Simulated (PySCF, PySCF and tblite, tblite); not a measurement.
# C₃H₈O₂: conformers and averaged spectra, part 2 of 4

PySCF and tblite. Atoms count from 0. Earlier steps stand in the parts before.

## (7) DFT optimisation, start 3: PBE0-D3(BJ)/def2-SVP

Job settings and geometry (Å):

```
{"job": {"kind": "geom", "xc": "PBE0", "basis": "def2-SVP", "d3": "d3bj", "grid": 1, "maxiter": 40}, "charge": 0, "multiplicity": 1}
C     -1.880033     0.377481    -0.053105
O     -1.050304    -0.217061     0.915764
C      0.169355    -0.711716     0.421812
C      1.181276     0.388127     0.056915
O      2.438182    -0.145292    -0.275422
H     -1.473630     1.327835    -0.414440
H     -2.032066    -0.292637    -0.907430
H     -2.834427     0.560765     0.437066
H      0.579627    -1.321296     1.234364
H      0.003638    -1.358604    -0.452740
H      0.855288     0.932767    -0.831687
H      1.256964     1.094756     0.895810
H      2.781742    -0.634639     0.480617
```

The program printed:

```text
step      E/eV     max force
  0     -7321.18075   0.9060
  1     -7321.21080   0.2635
  2     -7321.20845   0.2197
  3     -7321.21334   0.1002
  4     -7321.21363   0.1029
  5     -7321.21389   0.1753
  6     -7321.21444   0.0239
```

Run time: 24 s. Hardware: 1 thread of Arm Neoverse V2, shared host; peak memory 0.43 GiB.

Relaxing gained 0.034 eV and moved the atoms by 0.10 Å on average (rms).

## (8) DFT optimisation, start 4: PBE0-D3(BJ)/def2-SVP

Job settings and geometry (Å):

```
{"job": {"kind": "geom", "xc": "PBE0", "basis": "def2-SVP", "d3": "d3bj", "grid": 1, "maxiter": 40}, "charge": 0, "multiplicity": 1}
C     -2.114947    -0.128946     0.183311
O     -0.859332    -0.637393    -0.187177
C      0.189447     0.274965     0.026110
C      1.281107     0.001268    -1.011677
O      2.405473     0.824621    -0.838991
H     -2.840053    -0.913378    -0.021975
H     -2.143180     0.124979     1.250654
H     -2.369423     0.766768    -0.396820
H     -0.168624     1.311646    -0.070776
H      0.600512     0.152603     1.044391
H      1.551120    -1.062058    -0.965332
H      0.896783     0.216088    -2.010060
H      2.794563     0.647860     0.025164
```

The program printed:

```text
step      E/eV     max force
  0     -7321.19418   0.8633
  1     -7321.23836   0.3922
  2     -7321.24540   0.2568
  3     -7321.24516   0.5751
  4     -7321.21341   1.3434
  5     -7321.25713   0.3269
  6     -7321.25942   0.2491
  7     -7321.26313   0.0975
  8     -7321.26435   0.1132
  9     -7321.26508   0.0555
 10     -7321.26551   0.0376
 11     -7321.26554   0.0274
 12     -7321.26556   0.0232
```

Run time: 44 s. Hardware: 1 thread of Arm Neoverse V2, shared host; peak memory 0.43 GiB.

The energy fell by 0.071 eV, and the atoms moved 0.26 Å (root mean square).

## (9) DFT optimisation, start 5: PBE0-D3(BJ)/def2-SVP

Job settings and geometry (Å):

```
{"job": {"kind": "geom", "xc": "PBE0", "basis": "def2-SVP", "d3": "d3bj", "grid": 1, "maxiter": 40}, "charge": 0, "multiplicity": 1}
C      1.767523     0.487975     0.479834
O      1.011852     0.624701    -0.698886
C     -0.095784    -0.234441    -0.794771
C     -1.258183     0.132351     0.143688
O     -2.424635    -0.589477    -0.164363
H      2.660390     1.094163     0.339021
H      1.226604     0.847783     1.361396
H      2.060865    -0.556413     0.643084
H     -0.442144    -0.148537    -1.828383
H      0.211419    -1.278280    -0.609151
H     -0.970958    -0.032897     1.192111
H     -1.511296     1.186340     0.010546
H     -2.240042    -1.532780    -0.091855
```

The program printed:

```text
step      E/eV     max force
  0     -7321.16668   0.8867
  1     -7321.19790   0.4530
  2     -7321.19099   0.4363
  3     -7321.20101   0.0668
  4     -7321.20198   0.0682
  5     -7321.20255   0.0897
  6     -7321.20275   0.1370
  7     -7321.20281   0.1703
  8     -7321.20303   0.0778
  9     -7321.20329   0.0257
 10     -7321.20332   0.0254
 11     -7321.20337   0.0247
```

Wall time 41 s (1 thread of Arm Neoverse V2, shared host); peak memory 0.43 GiB.

Gain 0.037 eV; displacement 0.13 Å root mean square.

## (10) DFT optimisation, start 6: PBE0-D3(BJ)/def2-SVP

Job settings and geometry (Å):

```
{"job": {"kind": "geom", "xc": "PBE0", "basis": "def2-SVP", "d3": "d3bj", "grid": 1, "maxiter": 40}, "charge": 0, "multiplicity": 1}
C     -1.709203     0.249224     0.158889
O     -0.971748    -0.137187    -0.979291
C      0.296506    -0.668693    -0.693054
C      1.304739     0.355633    -0.145721
O      1.177060     0.607521     1.233934
H     -1.879160    -0.607314     0.823952
H     -1.205122     1.040222     0.720415
H     -2.665253     0.615458    -0.209498
H      0.208198    -1.508114     0.018157
H      0.663450    -1.052749    -1.647945
H      2.320914     0.005640    -0.375769
H      1.144669     1.316265    -0.639492
H      1.310563    -0.215421     1.717697
```

The program printed:

```text
step      E/eV     max force
  0     -7321.21230   0.9718
  1     -7321.25475   0.2543
  2     -7321.25872   0.1046
  3     -7321.25995   0.3025
  4     -7321.26185   0.1363
  5     -7321.26278   0.0496
  6     -7321.26305   0.0757
  7     -7321.26310   0.0269
  8     -7321.26315   0.0058
```

It took 31 s on 1 thread of Arm Neoverse V2, shared host; peak memory 0.44 GiB.

The energy fell by 0.051 eV, and the atoms moved 0.14 Å (root mean square).

## (11) DFT optimisation, start 7: PBE0-D3(BJ)/def2-SVP

Job settings and geometry (Å):

```
{"job": {"kind": "geom", "xc": "PBE0", "basis": "def2-SVP", "d3": "d3bj", "grid": 1, "maxiter": 40}, "charge": 0, "multiplicity": 1}
C     -1.856343     0.405154    -0.350874
O     -0.921700    -0.453010    -0.958514
C      0.136253    -0.854201    -0.126036
C      1.177030     0.243292     0.129873
O      2.242330    -0.345390     0.841020
H     -1.442635     1.403076    -0.168607
H     -2.690154     0.488319    -1.045658
H     -2.214368    -0.009652     0.598954
H     -0.239467    -1.220463     0.839876
H      0.629099    -1.679831    -0.644348
H      1.516139     0.644664    -0.835263
H      0.733227     1.062253     0.713990
H      2.688481     0.333320     1.358072
```

The program printed:

```text
step      E/eV     max force
  0     -7321.15495   0.9287
  1     -7321.17374   1.0145
  2     -7321.09607   1.7412
  3     -7321.18724   0.1801
  4     -7321.19092   0.1604
  5     -7321.19149   0.4685
  6     -7321.19487   0.2503
  7     -7321.19585   0.1083
  8     -7321.19798   0.2515
  9     -7321.19810   0.2795
 10     -7321.20039   0.1054
 11     -7321.20035   0.1997
 12     -7321.20128   0.0305
 13     -7321.20147   0.1621
 14     -7321.20189   0.0575
 15     -7321.20203   0.0322
 16     -7321.20217   0.0099
```

Run time: 58 s. Hardware: 1 thread of Arm Neoverse V2, shared host; peak memory 0.43 GiB.

The energy fell by 0.047 eV, and the atoms moved 0.15 Å (root mean square).

## (12) Shieldings, conformer 1: PBE0/pcSseg-1

Job settings and geometry (Å):

```
{"job": {"xc": "PBE0", "basis": "pcSseg-1", "kind": "nmr", "pop": true}, "charge": 0, "multiplicity": 1}
C      1.958590    -0.005131     0.450444
O      0.650851     0.460508     0.331419
C     -0.219045    -0.431729    -0.310625
C     -1.525773     0.302025    -0.509698
O     -1.332804     1.470838    -1.248988
H      2.012889    -0.934387     1.051147
H      2.415199    -0.212119    -0.537876
H      2.551040     0.770978     0.955362
H      0.196139    -0.731662    -1.294769
H     -0.366160    -1.352981     0.290099
H     -2.232591    -0.341254    -1.057936
H     -1.970935     0.509302     0.485267
H     -0.575172     1.909047    -0.840084
```

The program printed:

```text
coarse grid: 10392 points
cycle   1  E = -269.0737627103  dE =  5.344e-01  |g| = 7.354e-01  |ddm| = 2.901e+00
cycle   2  E = -268.9766694217  dE =  9.709e-02  |g| = 1.050e+00  |ddm| = 1.321e+00
cycle   3  E = -269.1703112914  dE = -1.936e-01  |g| = 6.457e-02  |ddm| = 8.482e-01
cycle   4  E = -269.1709728002  dE = -6.615e-04  |g| = 2.743e-02  |ddm| = 5.204e-02
cycle   5  E = -269.1711163506  dE = -1.436e-04  |g| = 8.381e-03  |ddm| = 2.186e-02
cycle   6  E = -269.1711269038  dE = -1.055e-05  |g| = 2.500e-03  |ddm| = 6.304e-03
cycle   7  E = -269.1711281380  dE = -1.234e-06  |g| = 3.514e-04  |ddm| = 2.092e-03
final grid: 99016 points
cycle   8  E = -269.2215611722  dE = -2.242e-05  |g| = 1.210e-02  |ddm| = 1.917e-02
cycle   9  E = -269.2215376930  dE =  2.348e-05  |g| = 1.684e-02  |ddm| = 1.559e-02
cycle  10  E = -269.2215878825  dE = -5.019e-05  |g| = 1.136e-03  |ddm| = 9.462e-03
cycle  11  E = -269.2215881690  dE = -2.865e-07  |g| = 1.082e-04  |ddm| = 1.021e-03
cycle  12  E = -269.2215881707  dE = -1.681e-09  |g| = 7.206e-05  |ddm| = 1.330e-04
cycle  13  E = -269.2215881715  dE = -8.397e-10  |g| = 1.589e-05  |ddm| = 5.268e-05
converged SCF energy = -269.2215881715

GIAO shielding tensors (ppm)
atom      isotropic    diamagn.    paramagn.     s11        s22        s33       span
  0 C      124.750     243.392    -118.643     93.435     98.533    182.281     88.847
  1 O      319.960     398.458     -78.498    292.294    309.166    358.419     66.125
  2 C      108.814     247.867    -139.053     85.326     94.660    146.455     61.128
  3 C      121.439     244.202    -122.763    102.464    109.055    152.796     50.332
  4 O      310.419     389.605     -79.186    282.821    317.852    330.584     47.763
  5 H       28.069      28.845      -0.776     24.427     25.603     34.178      9.751
  6 H       28.131      28.877      -0.747     24.406     25.958     34.028      9.622
  7 H       27.518      28.227      -0.708     23.637     25.154     33.764     10.127
  8 H       28.135      31.166      -3.031     24.605     26.781     33.019      8.413
  9 H       28.146      31.313      -3.167     24.927     26.953     32.559      7.631
 10 H       27.906      28.302      -0.396     24.021     26.887     32.812      8.791
 11 H       27.416      29.424      -2.008     22.942     26.409     32.898      9.956
 12 H       29.935      33.162      -3.226     19.050     29.998     40.758     21.708
```

Run time: 8 s. Hardware: 1 thread of Arm Neoverse V2, shared host; peak memory 0.61 GiB.

This run: HOMO -7.64 eV, LUMO 1.47 eV; dipole 2.51 D.

## (13) Single-point energy, conformer 1: PBE0/def2-TZVP

Changed since step 12:

```diff
@@ -1,2 +1,2 @@
-{"job": {"xc": "PBE0", "basis": "pcSseg-1", "kind": "nmr", "pop": true}, "charge": 0, "multiplicity": 1}
+{"job": {"xc": "PBE0", "basis": "def2-TZVP", "kind": "sp"}, "charge": 0, "multiplicity": 1}
 C      1.958590    -0.005131     0.450444
```

The program printed:

```text
coarse grid: 10392 points
cycle   1  E = -269.2620539346  dE =  5.267e-01  |g| = 7.573e-01  |ddm| = 2.400e+00
cycle   2  E = -269.1332451215  dE =  1.288e-01  |g| = 1.143e+00  |ddm| = 1.497e+00
cycle   3  E = -269.3643884084  dE = -2.311e-01  |g| = 6.753e-02  |ddm| = 1.017e+00
cycle   4  E = -269.3651059808  dE = -7.176e-04  |g| = 2.896e-02  |ddm| = 6.282e-02
cycle   5  E = -269.3652655018  dE = -1.595e-04  |g| = 9.872e-03  |ddm| = 2.304e-02
cycle   6  E = -269.3652807045  dE = -1.520e-05  |g| = 2.662e-03  |ddm| = 7.452e-03
cycle   7  E = -269.3652820128  dE = -1.308e-06  |g| = 5.434e-04  |ddm| = 2.351e-03
final grid: 99016 points
cycle   8  E = -269.3583769208  dE = -5.860e-05  |g| = 1.169e-02  |ddm| = 4.554e-02
cycle   9  E = -269.3583548129  dE =  2.211e-05  |g| = 1.626e-02  |ddm| = 1.339e-02
cycle  10  E = -269.3584012994  dE = -4.649e-05  |g| = 1.345e-03  |ddm| = 8.438e-03
cycle  11  E = -269.3584016718  dE = -3.724e-07  |g| = 1.973e-04  |ddm| = 1.263e-03
cycle  12  E = -269.3584016799  dE = -8.123e-09  |g| = 7.714e-05  |ddm| = 2.197e-04
cycle  13  E = -269.3584016808  dE = -9.157e-10  |g| = 2.710e-05  |ddm| = 6.498e-05
converged SCF energy = -269.3584016808
```

It took 6.8 s on 1 thread of Arm Neoverse V2, shared host; peak memory 0.88 GiB.

Key values: HOMO -7.74 eV, LUMO 1.21 eV; dipole 2.33 D.

## (14) Shieldings, conformer 2: PBE0/pcSseg-1

Job settings and geometry (Å):

```
{"job": {"xc": "PBE0", "basis": "pcSseg-1", "kind": "nmr", "pop": false}, "charge": 0, "multiplicity": 1}
C      1.488978    -0.848311    -0.216875
O      0.202704    -1.048300     0.293070
C     -0.388776     0.093148     0.867058
C     -0.993717     0.980400    -0.206748
O     -1.845357     0.237232    -1.026089
H      1.515790    -0.119886    -1.049387
H      2.185989    -0.495398     0.567483
H      1.850832    -1.814680    -0.594637
H     -1.190225    -0.279789     1.524192
H      0.337914     0.651600     1.489341
H     -1.574090     1.789264     0.266828
H     -0.186691     1.472324    -0.790363
H     -1.407739    -0.617118    -1.141600
```

The program printed:

```text
coarse grid: 10392 points
cycle   1  E = -269.0704527490  dE =  5.256e-01  |g| = 7.387e-01  |ddm| = 2.903e+00
cycle   2  E = -268.9724263263  dE =  9.803e-02  |g| = 1.054e+00  |ddm| = 1.327e+00
cycle   3  E = -269.1674884397  dE = -1.951e-01  |g| = 6.921e-02  |ddm| = 8.567e-01
cycle   4  E = -269.1682612672  dE = -7.728e-04  |g| = 2.924e-02  |ddm| = 5.703e-02
cycle   5  E = -269.1684266153  dE = -1.653e-04  |g| = 8.926e-03  |ddm| = 2.412e-02
cycle   6  E = -269.1684386705  dE = -1.206e-05  |g| = 2.701e-03  |ddm| = 6.764e-03
cycle   7  E = -269.1684400888  dE = -1.418e-06  |g| = 3.691e-04  |ddm| = 2.217e-03
final grid: 99016 points
cycle   8  E = -269.2191008895  dE = -2.341e-05  |g| = 1.204e-02  |ddm| = 1.939e-02
cycle   9  E = -269.2190755384  dE =  2.535e-05  |g| = 1.707e-02  |ddm| = 1.555e-02
cycle  10  E = -269.2191273104  dE = -5.177e-05  |g| = 1.116e-03  |ddm| = 9.585e-03
cycle  11  E = -269.2191275851  dE = -2.747e-07  |g| = 1.535e-04  |ddm| = 1.055e-03
cycle  12  E = -269.2191275891  dE = -3.954e-09  |g| = 7.554e-05  |ddm| = 1.601e-04
cycle  13  E = -269.2191275900  dE = -9.022e-10  |g| = 2.296e-05  |ddm| = 6.101e-05
converged SCF energy = -269.2191275900

GIAO shielding tensors (ppm)
atom      isotropic    diamagn.    paramagn.     s11        s22        s33       span
  0 C      128.874     245.325    -116.450     91.473    112.382    182.768     91.294
  1 O      337.298     395.246     -57.948    315.677    334.505    361.712     46.036
  2 C      110.513     246.352    -135.839     84.064     99.342    148.133     64.068
  3 C      127.453     245.841    -118.387    104.729    107.543    170.088     65.359
  4 O      314.410     390.309     -75.898    275.539    324.705    342.988     67.449
  5 H       27.840      30.287      -2.447     23.378     26.265     33.877     10.499
  6 H       28.474      29.153      -0.678     24.689     26.146     34.588      9.899
  7 H       27.767      28.459      -0.692     23.939     25.312     34.051     10.112
  8 H       27.435      29.599      -2.164     22.555     26.150     33.601     11.046
  9 H       28.339      30.767      -2.428     24.616     27.718     32.684      8.068
 10 H       28.191      28.863      -0.672     24.122     26.894     33.557      9.434
 11 H       27.239      30.379      -3.140     23.392     26.375     31.951      8.559
 12 H       29.908      33.250      -3.341     19.017     30.072     40.637     21.620
```

Run time: 6.9 s. Hardware: 1 thread of Arm Neoverse V2, shared host; peak memory 0.62 GiB.

Key values: HOMO -7.41 eV, LUMO 1.34 eV; dipole 2.47 D.

## (15) Single-point energy, conformer 2: PBE0/def2-TZVP

Changed since step 14:

```diff
@@ -1,2 +1,2 @@
-{"job": {"xc": "PBE0", "basis": "pcSseg-1", "kind": "nmr", "pop": false}, "charge": 0, "multiplicity": 1}
+{"job": {"xc": "PBE0", "basis": "def2-TZVP", "kind": "sp"}, "charge": 0, "multiplicity": 1}
 C      1.488978    -0.848311    -0.216875
```

The program printed:

```text
coarse grid: 10392 points
cycle   1  E = -269.2594538284  dE =  5.176e-01  |g| = 7.601e-01  |ddm| = 2.413e+00
cycle   2  E = -269.1296354530  dE =  1.298e-01  |g| = 1.148e+00  |ddm| = 1.573e+00
cycle   3  E = -269.3622362844  dE = -2.326e-01  |g| = 7.107e-02  |ddm| = 1.056e+00
cycle   4  E = -269.3630509473  dE = -8.147e-04  |g| = 2.961e-02  |ddm| = 6.647e-02
cycle   5  E = -269.3632243672  dE = -1.734e-04  |g| = 1.001e-02  |ddm| = 2.449e-02
cycle   6  E = -269.3632406455  dE = -1.628e-05  |g| = 2.732e-03  |ddm| = 7.768e-03
cycle   7  E = -269.3632419559  dE = -1.310e-06  |g| = 5.946e-04  |ddm| = 2.366e-03
final grid: 99016 points
cycle   8  E = -269.3558813043  dE = -6.312e-05  |g| = 1.157e-02  |ddm| = 4.932e-02
cycle   9  E = -269.3558582870  dE =  2.302e-05  |g| = 1.629e-02  |ddm| = 1.362e-02
cycle  10  E = -269.3559053442  dE = -4.706e-05  |g| = 1.334e-03  |ddm| = 8.543e-03
cycle  11  E = -269.3559057059  dE = -3.617e-07  |g| = 2.462e-04  |ddm| = 1.284e-03
cycle  12  E = -269.3559057186  dE = -1.270e-08  |g| = 8.332e-05  |ddm| = 2.721e-04
cycle  13  E = -269.3559057197  dE = -1.073e-09  |g| = 3.476e-05  |ddm| = 8.573e-05
cycle  14  E = -269.3559057199  dE = -2.013e-10  |g| = 3.692e-06  |ddm| = 2.195e-05
converged SCF energy = -269.3559057199
```

Wall time 7.7 s (1 thread of Arm Neoverse V2, shared host); peak memory 0.88 GiB.

In short: HOMO -7.47 eV, LUMO 1.15 eV; dipole 2.30 D.

## (16) Shieldings, conformer 3: PBE0/pcSseg-1

Job settings and geometry (Å):

```
{"job": {"xc": "PBE0", "basis": "pcSseg-1", "kind": "nmr", "pop": false}, "charge": 0, "multiplicity": 1}
C     -1.890903     0.347401    -0.070452
O     -1.037754    -0.155487     0.912754
C      0.168980    -0.670666     0.434845
C      1.209156     0.396121     0.109120
O      2.411116    -0.174535    -0.330774
H     -1.496485     1.255914    -0.566129
H     -2.099796    -0.404957    -0.857650
H     -2.840380     0.612497     0.416502
H      0.569257    -1.323725     1.230798
H      0.015486    -1.307732    -0.460182
H      0.851488     1.041046    -0.709724
H      1.340096     1.049770     0.994985
H      2.795351    -0.665161     0.403433
```

The program printed:

```text
coarse grid: 10392 points
cycle   1  E = -269.0683954373  dE =  5.140e-01  |g| = 7.317e-01  |ddm| = 2.912e+00
cycle   2  E = -268.9854617356  dE =  8.293e-02  |g| = 1.014e+00  |ddm| = 1.275e+00
cycle   3  E = -269.1635087222  dE = -1.780e-01  |g| = 6.677e-02  |ddm| = 7.886e-01
cycle   4  E = -269.1642091522  dE = -7.004e-04  |g| = 2.871e-02  |ddm| = 5.440e-02
cycle   5  E = -269.1643786693  dE = -1.695e-04  |g| = 7.041e-03  |ddm| = 2.364e-02
cycle   6  E = -269.1643856498  dE = -6.981e-06  |g| = 2.886e-03  |ddm| = 6.165e-03
final grid: 99016 points
cycle   7  E = -269.2145126236  dE = -1.973e-05  |g| = 1.228e-02  |ddm| = 1.852e-02
cycle   8  E = -269.2144833114  dE =  2.931e-05  |g| = 1.797e-02  |ddm| = 1.682e-02
cycle   9  E = -269.2145386092  dE = -5.530e-05  |g| = 8.364e-04  |ddm| = 1.065e-02
cycle  10  E = -269.2145387650  dE = -1.558e-07  |g| = 1.730e-04  |ddm| = 8.619e-04
cycle  11  E = -269.2145387707  dE = -5.724e-09  |g| = 7.001e-05  |ddm| = 1.719e-04
cycle  12  E = -269.2145387715  dE = -7.737e-10  |g| = 1.856e-05  |ddm| = 5.337e-05
converged SCF energy = -269.2145387715

GIAO shielding tensors (ppm)
atom      isotropic    diamagn.    paramagn.     s11        s22        s33       span
  0 C      125.668     245.053    -119.385     89.482    105.857    181.666     92.184
  1 O      322.407     394.391     -71.985    292.311    316.938    357.972     65.661
  2 C      108.965     246.657    -137.692     77.497     89.509    159.891     82.394
  3 C      123.182     246.196    -123.014     90.470    114.132    164.943     74.473
  4 O      314.440     385.722     -71.282    285.100    296.137    362.083     76.983
  5 H       27.943      30.013      -2.070     23.594     26.422     33.812     10.218
  6 H       28.334      29.181      -0.847     24.931     26.094     33.975      9.044
  7 H       27.636      28.004      -0.369     23.893     25.260     33.755      9.862
  8 H       27.885      30.507      -2.622     23.970     27.971     31.713      7.744
  9 H       28.228      31.045      -2.817     25.246     28.537     30.901      5.654
 10 H       27.417      30.197      -2.780     22.773     28.432     31.047      8.274
 11 H       27.870      30.108      -2.237     23.591     28.353     31.667      8.076
 12 H       31.770      30.851       0.919     22.731     28.939     43.641     20.911
```

Run time: 6.9 s. Hardware: 1 thread of Arm Neoverse V2, shared host; peak memory 0.6 GiB.

In short: HOMO -7.25 eV, LUMO 1.29 eV; dipole 0.45 D.

## (17) Single-point energy, conformer 3: PBE0/def2-TZVP

Changed since step 16:

```diff
@@ -1,2 +1,2 @@
-{"job": {"xc": "PBE0", "basis": "pcSseg-1", "kind": "nmr", "pop": false}, "charge": 0, "multiplicity": 1}
+{"job": {"xc": "PBE0", "basis": "def2-TZVP", "kind": "sp"}, "charge": 0, "multiplicity": 1}
 C     -1.890903     0.347401    -0.070452
```

The program printed:

```text
coarse grid: 10392 points
cycle   1  E = -269.2578254818  dE =  5.054e-01  |g| = 7.523e-01  |ddm| = 2.424e+00
cycle   2  E = -269.1459039802  dE =  1.119e-01  |g| = 1.104e+00  |ddm| = 1.509e+00
cycle   3  E = -269.3586902223  dE = -2.128e-01  |g| = 6.757e-02  |ddm| = 9.845e-01
cycle   4  E = -269.3593713096  dE = -6.811e-04  |g| = 2.991e-02  |ddm| = 5.702e-02
cycle   5  E = -269.3595581492  dE = -1.868e-04  |g| = 8.027e-03  |ddm| = 2.483e-02
cycle   6  E = -269.3595684203  dE = -1.027e-05  |g| = 2.759e-03  |ddm| = 6.781e-03
cycle   7  E = -269.3595697955  dE = -1.375e-06  |g| = 4.743e-04  |ddm| = 2.372e-03
final grid: 99016 points
cycle   8  E = -269.3518767104  dE = -5.767e-05  |g| = 1.129e-02  |ddm| = 4.793e-02
cycle   9  E = -269.3518552705  dE =  2.144e-05  |g| = 1.580e-02  |ddm| = 1.315e-02
cycle  10  E = -269.3518997253  dE = -4.445e-05  |g| = 1.198e-03  |ddm| = 8.081e-03
cycle  11  E = -269.3519000093  dE = -2.840e-07  |g| = 2.385e-04  |ddm| = 1.161e-03
cycle  12  E = -269.3519000215  dE = -1.215e-08  |g| = 7.268e-05  |ddm| = 2.601e-04
cycle  13  E = -269.3519000223  dE = -7.892e-10  |g| = 3.139e-05  |ddm| = 6.639e-05
converged SCF energy = -269.3519000223
```

Run time: 6.7 s. Hardware: 1 thread of Arm Neoverse V2, shared host; peak memory 0.87 GiB.

In short: HOMO -7.29 eV, LUMO 0.96 eV; dipole 0.47 D.

(Continued in part 3 of 4.)
